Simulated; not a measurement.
Nudged elastic band run: ClFH₂Si

input.yaml

```yaml
crystal:
  periodic: [false, false, false]
  atoms:
    - { symbol: Si, position_ang: [0.300138, 0.018822, 0.095136] }
    - { symbol: Cl, position_ang: [0.667538, -0.002639, 2.114466] }
    - { symbol: H, position_ang: [1.59264, -0.025886, -0.627644] }
    - { symbol: H, position_ang: [-0.520401, 1.2061, -0.238716] }
    - { symbol: F, position_ang: [-0.549315, -1.302396, -0.288541] }
basis:
  gaussian: { orbitals: def2-SVP }
hamiltonian:
  xc: r2scan
  dispersion: d4
neb:
  order_check: false
  images: 9
  f_tol: 0.03
  max_iterations: 59
  final_atoms:
    - { symbol: Si, position_ang: [-0.31105258, 0.21288296, -0.81713706] }
    - { symbol: Cl, position_ang: [1.41948509, 0.19176793, 1.34748836] }
    - { symbol: H, position_ang: [2.44145897, -0.32305079, 0.74995092] }
    - { symbol: H, position_ang: [-1.11538245, 1.06613724, 0.19146057] }
    - { symbol: F, position_ang: [-0.94390903, -1.25373634, -0.4170618] }
  initial_path:
    images:
      - { positions_ang: [[0.300138, 0.018822, 0.095136], [0.667538, -0.002639, 2.114466], [1.59264, -0.025886, -0.627644], [-0.520401, 1.2061, -0.238716], [-0.549315, -1.302396, -0.288541]] }
      - { positions_ang: [[0.24007505, 0.0149835, 0.07615145], [0.78854676, -0.00176982, 2.08194515], [1.60527403, -0.0204705, -0.47876023], [-0.55418559, 1.20291479, -0.28817946], [-0.58911025, -1.30165697, -0.3364559]] }
      - { positions_ang: [[0.1800121, 0.011145, 0.0571669], [0.90955551, -0.00090064, 2.0494243], [1.61790806, -0.01505501, -0.32987647], [-0.58797018, 1.19972958, -0.33764293], [-0.6289055, -1.30091793, -0.3843708]] }
      - { positions_ang: [[0.11994915, 0.0073065, 0.03818235], [1.03056427, -3.147e-05, 2.01690345], [1.63054209, -0.00963951, -0.1809927], [-0.62175477, 1.19654438, -0.38710639], [-0.66870075, -1.3001789, -0.4322857]] }
      - { positions_ang: [[0.0598862, 0.003468, 0.0191978], [1.15157303, 0.00083771, 1.98438259], [1.64317612, -0.00422401, -0.03210893], [-0.65553936, 1.19335917, -0.43656985], [-0.708496, -1.29943986, -0.48020061]] }
      - { positions_ang: [[-0.00017675, -0.0003705, 0.00021325], [1.27258179, 0.00170689, 1.95186174], [1.65581015, 0.00119148, 0.11677484], [-0.68932394, 1.19017396, -0.48603332], [-0.74829124, -1.29870083, -0.52811551]] }
      - { positions_ang: [[-0.06235191, 0.04228019, -0.16325681], [1.30196245, 0.0397191, 1.83098707], [1.81293991, -0.06365697, 0.24341005], [-0.77453564, 1.16536662, -0.35053454], [-0.7874148, -1.28970793, -0.50590477]] }
      - { positions_ang: [[-0.12452708, 0.08493089, -0.32672687], [1.33134311, 0.07773131, 1.71011239], [1.97006968, -0.12850543, 0.37004527], [-0.85974734, 1.14055927, -0.21503576], [-0.82653836, -1.28071503, -0.48369402]] }
      - { positions_ang: [[-0.18670225, 0.12758158, -0.49019694], [1.36072377, 0.11574351, 1.58923771], [2.12719944, -0.19335388, 0.49668049], [-0.94495904, 1.11575193, -0.07953698], [-0.86566192, -1.27172214, -0.46148328]] }
      - { positions_ang: [[-0.24887741, 0.17023227, -0.653667], [1.39010443, 0.15375572, 1.46836304], [2.28432921, -0.25820234, 0.6233157], [-1.03017074, 1.09094458, 0.05596179], [-0.90478548, -1.26272924, -0.43927254]] }
      - { positions_ang: [[-0.31105258, 0.21288296, -0.81713706], [1.41948509, 0.19176793, 1.34748836], [2.44145897, -0.32305079, 0.74995092], [-1.11538245, 1.06613724, 0.19146057], [-0.94390903, -1.25373634, -0.4170618]] }
```

Launched with:

```bash
$ dft run input.yaml --threads 1 --pin off --max-ram 2048MiB --backend cpu --events-out ev --progress --plain --runs-dir out
```

Output, in part (warnings, iteration lines, the closing report on the highest movable image, with atoms numbered from 0):

```
NEB end point (image 0): max|allowed force component| = 2.933e-2 eV/Å (the criterion of neb.relax_end_points is 1.000e-2)
NEB end point (image 10): max|allowed force component| = 7.150e-3 eV/Å (the criterion of neb.relax_end_points is 1.000e-2)
NEB iter   1: max|band force component| = 8.194e0 eV/Å  barrier→ = 4.9044 eV  barrier← = 1.9131 eV  Δτ_max = 0.2000 Å  (281 SCF iters)
NEB iter   2: max|band force component| = 4.033e0 eV/Å  barrier→ = 3.6882 eV  barrier← = 0.6968 eV  Δτ_max = 0.1973 Å  (285 SCF iters)
NEB iter   3: max|band force component| = 3.215e0 eV/Å  barrier→ = 3.5820 eV  barrier← = 0.5906 eV  Δτ_max = 0.1883 Å  (282 SCF iters)
NEB iter   4: max|band force component| = 1.486e0 eV/Å  barrier→ = 3.1835 eV  barrier← = 0.1921 eV  Δτ_max = 0.2000 Å  (278 SCF iters)
NEB iter   5: max|band force component| = 2.893e0 eV/Å  barrier→ = 3.2787 eV  barrier← = 0.2873 eV  Δτ_max = 0.0930 Å  (277 SCF iters)
NEB iter   6: max|band force component| = 5.110e-1 eV/Å  barrier→ = 3.1187 eV  barrier← = 0.1274 eV  Δτ_max = 0.0495 Å  (257 SCF iters)
NEB iter   7: max|band force component| = 2.467e-1 eV/Å  barrier→ = 3.1096 eV  barrier← = 0.1182 eV  CI = image 6  Δτ_max = 0.1558 Å  (258 SCF iters)
NEB iter   8: max|band force component| = 4.860e-1 eV/Å  barrier→ = 3.1132 eV  barrier← = 0.1218 eV  CI = image 6  Δτ_max = 0.0567 Å  (256 SCF iters)
NEB iter   9: max|band force component| = 2.225e-1 eV/Å  barrier→ = 3.1073 eV  barrier← = 0.1160 eV  CI = image 7  Δτ_max = 0.0356 Å  (259 SCF iters)
NEB iter  10: max|band force component| = 7.254e-2 eV/Å  barrier→ = 3.1067 eV  barrier← = 0.1154 eV  CI = image 7  Δτ_max = 0.0150 Å  (255 SCF iters)
NEB iter  11: max|band force component| = 4.067e-2 eV/Å  barrier→ = 3.1066 eV  barrier← = 0.1153 eV  CI = image 7  Δτ_max = 0.0104 Å  (236 SCF iters)
NEB iter  12: max|band force component| = 2.888e-2 eV/Å  barrier→ = 3.1066 eV  barrier← = 0.1153 eV  CI = image 7  Δτ_max = 0.0000 Å  (456 SCF iters)
Total energy: -23138.11565148 eV, -850.3100666136 hartree
Atom 0 at    -0.003932     0.040038    -0.699477 Å, force    -0.000905    -0.004660     0.000243 eV/Å
Atom 1 at     1.514083     0.068893     1.784851 Å, force     0.000206    -0.000265    -0.000975 eV/Å
Atom 2 at     1.854211    -0.062803     0.512728 Å, force    -0.000163    -0.000217     0.000745 eV/Å
Atom 3 at    -0.923846     1.116597    -0.109669 Å, force    -0.001913     0.000145     0.000242 eV/Å
Atom 4 at    -0.949916    -1.268724    -0.433733 Å, force     0.002775     0.004999    -0.000256 eV/Å
Dipole moment:     0.193307     0.171891    -0.118121 e Å
```

It converged. A vibrational analysis at the climbing image gives one clearly imaginary mode, 271i cm⁻¹: a first-order saddle point. The orbitals stay closed-shell, which can raise the energy where a bond breaks towards radicals; this wasn't checked here.

Final band (atoms are numbered from 1 in the order of the input):

| image | path coordinate (Å) | energy (eV) | Si1–H3 (Å) | Cl2–H3 (Å) |
| --- | --- | --- | --- | --- |
| 0 | 0.00 | 0.00 | 1.48 | 2.89 |
| 1 | 0.28 | 0.14 | 1.47 | 2.65 |
| 2 | 0.56 | 0.61 | 1.46 | 2.37 |
| 3 | 0.85 | 1.52 | 1.46 | 2.09 |
| 4 | 1.13 | 2.53 | 1.50 | 1.85 |
| 5 | 1.41 | 3.04 | 1.63 | 1.61 |
| 6 | 1.69 | 3.10 | 1.87 | 1.40 |
| 7 | 1.98 | 3.11 | 2.22 | 1.32 |
| 8 | 2.32 | 3.07 | 2.62 | 1.29 |
| 9 | 2.67 | 3.01 | 2.99 | 1.29 |
| 10 | 3.02 | 2.99 | 3.21 | 1.29 |

Run time: 4.1 min on 1 thread of Arm Neoverse V2, on a shared host, peak memory 0.11 GiB.
